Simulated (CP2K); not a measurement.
# C3H5ClO (SMILES CC1OC1Cl) at PM3

What is the vertical singlet–triplet gap of C3H5ClO at PM3? 

The calculation is run with CP2K 2026.2.

2 further runs of the same task are left out: 1 that didn't finish, 1 set aside as unsound or not needed.

## (1) The structure to begin with

C3H5ClO has 10 atoms, charge 0, and is taken as a singlet. SMILES: `CC1OC1Cl`. The coordinates come from a GFN2-xTB relaxation.

Bond lengths: C1–C2 1.505 Å, C2–O3 1.410 Å, C2–C4 1.464 Å, O3–C4 1.374 Å, C4–Cl5 1.759 Å, C1–H6 1.087 Å, C1–H7 1.087 Å, C1–H8 1.087 Å, C2–H9 1.087 Å, C4–H10 1.084 Å. Some angles: C1–C2–O3 118.2°, C1–C2–C4 121.8°, O3–C2–C4 57.1°, C2–O3–C4 63.4°, C2–C4–O3 59.5°, C2–C4–Cl5 119.7°, O3–C4–Cl5 117.3°, C1–C2–H9 115.8°, O3–C2–H9 113.9°, C4–C2–H9 116.8°.

## (2) Energy and forces at PM3

The input, calc.inp:

```
&FORCE_EVAL
  METHOD Quickstep
  &DFT
    CHARGE 0
    MULTIPLICITY 1
    &QS
      METHOD PM3
      EPS_DEFAULT 1.0E-10
      &SE
        &COULOMB
          CUTOFF [angstrom] 50
          RC_RANGE [angstrom] 0
        &END COULOMB
        &EXCHANGE
          CUTOFF [angstrom] 50
          RC_RANGE [angstrom] 0
        &END EXCHANGE
      &END SE
    &END QS
    &POISSON
      PERIODIC NONE
      POISSON_SOLVER ANALYTIC
    &END POISSON
    &SCF
      SCF_GUESS ATOMIC
      EPS_SCF 1.0E-06
      MAX_SCF 40
      &OT ON
        MINIMIZER DIIS
        PRECONDITIONER FULL_ALL
      &END OT
      &OUTER_SCF
        EPS_SCF 1.0E-06
        MAX_SCF 10
      &END OUTER_SCF
    &END SCF
    &PRINT
      &MOMENTS
        PERIODIC F
        REFERENCE COM
        MAX_MOMENT 1
      &END MOMENTS
      &MO_CUBES
        NLUMO 1
        NHOMO -1
        WRITE_CUBE F
      &END MO_CUBES
      &HIRSHFELD OFF
      &END HIRSHFELD
    &END PRINT
  &END DFT
  &SUBSYS
    &CELL
      ABC [angstrom] 11.2 10.9 12.6
      PERIODIC NONE
    &END CELL
    &COORD
      C     -0.737480    -0.057240     1.093550
      C      0.010330     0.500020    -0.087450
      O      1.417600     0.410280    -0.087120
      C      0.752550    -0.363940    -1.007150
      Cl     0.900380     0.089810    -2.699670
      H     -0.756480     0.674230     1.898040
      H     -0.253280    -0.960110     1.456120
      H     -1.759760    -0.288020     0.803970
      H     -0.371890     1.433790    -0.492390
      H      0.798030    -1.438830    -0.877900
    &END COORD
    &TOPOLOGY
      &CENTER_COORDINATES
      &END CENTER_COORDINATES
    &END TOPOLOGY
  &END SUBSYS
  &PRINT
    &FORCES ON
    &END FORCES
  &END PRINT
&END FORCE_EVAL

&GLOBAL
  PROJECT calc
  RUN_TYPE ENERGY_FORCE
  PRINT_LEVEL MEDIUM
&END GLOBAL
```

The run is started by

```sh
$ OMP_NUM_THREADS=1 cp2k.psmp -i calc.inp > calc.out 2>&1
```

The log of the run (excerpt; [...] marks lines left out):

```text
CP2K| version string:                                       CP2K version 2026.2
[...]
 GLOBAL| Method name                                                        CP2K
[...]
 GLOBAL| Run type                                                   ENERGY_FORCE
[...]
                             - Atoms:                                         10
[...]
                             - Spherical basis functions:                     25
[...]
 Number of electrons:                                                         30
[...]
     1 OT DIIS     0.15E+00    0.0     0.35794297       -32.3758866166 -3.24E+01
[...]
     7 OT DIIS     0.15E+00    0.0     0.00000072       -38.2859704904 -2.34E-10
  *** SCF run converged in     7 steps ***
  Core-core repulsion energy [eV]:                           2264.53383006956756
  Core Hamiltonian energy [eV]:                             -1601.35007518829161
  Two-electron integral energy [eV]:                        -3409.99598843053582
  Electronic energy [eV]:                                   -3306.34806940355929
  Total energy [eV]:                                        -1041.81423933399196
  Atomic reference energy [eV]:                              1040.96161372144047
  Heat of formation [kcal/mol]:                               -19.66201527876231
[...]
 SE_DIPOLE| Moment [Debye]          1.74403423       0.71046729      -0.80375065
 SE_DIPOLE| Derivative [a.u.]       0.00000000       0.00000000       0.00000000
 *** WARNING in qs_scf_post_se.F:140 :: Printing of MO cube files not ***
 *** implemented for Semi-Empirical method.                           ***
 ENERGY| Total FORCE_EVAL ( QS ) energy [hartree]            -38.285970490403855
 FORCES| Atomic forces [hartree/bohr]
 FORCES|   Atom     x               y               z               |f|
 FORCES|      1  7.85818583E-03  5.18646307E-03 -9.10585869E-03   1.30983643E-02
 FORCES|      2 -3.33148158E-02  6.87874262E-03  1.17625705E-02   3.59937788E-02
 FORCES|      3  4.55563470E-02  2.13530629E-02  2.52754469E-02   5.63043716E-02
 FORCES|      4 -9.82474291E-03 -2.78669903E-02 -3.89149033E-02   4.88616867E-02
 FORCES|      5  4.77635263E-04  1.63180538E-03  1.50194021E-03   2.26864467E-03
 FORCES|      6 -1.06536285E-03  3.33023306E-03  5.72190225E-03   6.70564058E-03
 FORCES|      7  3.73643399E-04 -6.87972015E-03  5.06416428E-03   8.55078467E-03
 FORCES|      8 -5.86073925E-03 -1.79427375E-03 -7.32659177E-04   6.17288201E-03
 FORCES|      9 -6.66303659E-03  1.30023003E-02 -9.54459612E-04   1.46412726E-02
 FORCES|     10  2.46288592E-03 -1.48416231E-02  3.81856660E-04   1.50494318E-02
 FORCES| Sum    -1.37390099E-15  2.22044605E-16  5.55111512E-17
 FORCES| Total atomic force                                       1.39283496E-15
[...]
```

Run time: 0.97 s. Hardware: 1 thread of Arm Neoverse N1, shared host; peak memory 0.13 GiB.

## (3) The triplet

The input, calc.inp:

```
&GLOBAL
 PROJECT_NAME calc
 RUN_TYPE ENERGY_FORCE
 PRINT_LEVEL MEDIUM
&END GLOBAL

&FORCE_EVAL
 METHOD QUICKSTEP
 &DFT
  CHARGE 0
  MULTIPLICITY 3
  UKS T
  &QS
   METHOD PM3
   EPS_DEFAULT 1.0E-10
   &SE
    &COULOMB
     CUTOFF [angstrom] 50
     RC_RANGE [angstrom] 0
    &END COULOMB
    &EXCHANGE
     CUTOFF [angstrom] 50
     RC_RANGE [angstrom] 0
    &END EXCHANGE
   &END SE
  &END QS
  &POISSON
   PERIODIC NONE
   POISSON_SOLVER ANALYTIC
  &END POISSON
  &SCF
   SCF_GUESS ATOMIC
   EPS_SCF 1.0E-06
   MAX_SCF 100
   ADDED_MOS 2
   &DIAGONALIZATION
    ALGORITHM STANDARD
   &END DIAGONALIZATION
   &MIXING
    METHOD DIRECT_P_MIXING
    ALPHA 0.4
   &END MIXING
  &END SCF
  &PRINT
   &MOMENTS
    PERIODIC F
    REFERENCE COM
    MAX_MOMENT 1
   &END MOMENTS
   &MO ON
    ENERGIES T
    OCCUPATION_NUMBERS T
    NDIGITS 6
    &EACH
     QS_SCF 0
    &END EACH
    ADD_LAST NUMERIC
   &END MO
   &HIRSHFELD OFF
   &END HIRSHFELD
  &END PRINT
 &END DFT
 &SUBSYS
  &CELL
   ABC [angstrom] 11.2 10.9 12.6
   PERIODIC NONE
  &END CELL
  &COORD
   C     -0.737480    -0.057240     1.093550
   C      0.010330     0.500020    -0.087450
   O      1.417600     0.410280    -0.087120
   C      0.752550    -0.363940    -1.007150
   Cl     0.900380     0.089810    -2.699670
   H     -0.756480     0.674230     1.898040
   H     -0.253280    -0.960110     1.456120
   H     -1.759760    -0.288020     0.803970
   H     -0.371890     1.433790    -0.492390
   H      0.798030    -1.438830    -0.877900
  &END COORD
  &TOPOLOGY
   &CENTER_COORDINATES
   &END CENTER_COORDINATES
  &END TOPOLOGY
 &END SUBSYS
 &PRINT
  &FORCES ON
  &END FORCES
 &END PRINT
&END FORCE_EVAL
```

The run is started by

```sh
$ OMP_NUM_THREADS=1 cp2k.psmp -i calc.inp > calc.out 2>&1
```

The log of the run (excerpt; [...] marks lines left out):

```text
CP2K| version string:                                       CP2K version 2026.2
[...]
 GLOBAL| Method name                                                        CP2K
[...]
 GLOBAL| Run type                                                   ENERGY_FORCE
[...]
                             - Atoms:                                         10
[...]
                             - Spherical basis functions:                     25
[...]
 Number of electrons:                                                         16
[...]
     1 P_Mix/Diag. 0.40E+00    0.0     0.43462763       -31.0930188100 -3.11E+01
[...]
    46 DIIS/Diag.  0.15E-05    0.0     0.00000065       -38.1485461549 -6.32E-12
  *** SCF run converged in    46 steps ***
  Core-core repulsion energy [eV]:                           2264.53383006956756
  Core Hamiltonian energy [eV]:                             -1590.93036682181446
  Two-electron integral energy [eV]:                        -3423.35639247430618
  Electronic energy [eV]:                                   -3302.60856305896732
  Total energy [eV]:                                        -1038.07473298939999
  Atomic reference energy [eV]:                              1040.96161372144047
  Heat of formation [kcal/mol]:                                66.57305648078227
[...]
 SE_DIPOLE| Moment [Debye]          1.46686721       0.21922266       1.62215866
 SE_DIPOLE| Derivative [a.u.]       0.00000000       0.00000000       0.00000000
 ENERGY| Total FORCE_EVAL ( QS ) energy [hartree]            -38.148546154860625
[...]
```

Run time: 0.59 s. Hardware: 1 thread of Arm Neoverse N1, shared host; peak memory 0.13 GiB.

## (4) Summary of results

At PM3:

```
                                          quantity           value
                             singlet: total energy    -38.28597 Eh
                            singlet: dipole moment          2.05 D
singlet: heat of formation at this unrelaxed shape  -19.7 kcal/mol
                 singlet: largest force on an atom      2.895 eV/Å
                             triplet: total energy    -38.14855 Eh
                            triplet: dipole moment          2.20 D
       triplet: HOMO energy (highest over α and β)        -7.06 eV
        triplet: LUMO energy (lowest over α and β)        -3.11 eV
triplet: heat of formation at this unrelaxed shape   66.6 kcal/mol
                 triplet: largest force on an atom      3.006 eV/Å
  vertical energy of the triplet above the singlet        3.740 eV
```

What this shows: At this shape the triplet lies 3.74 eV (361 kJ/mol) above the singlet. The largest force (singlet) is 2.90 eV/Å: the shape isn't a stationary point for this species at this level.
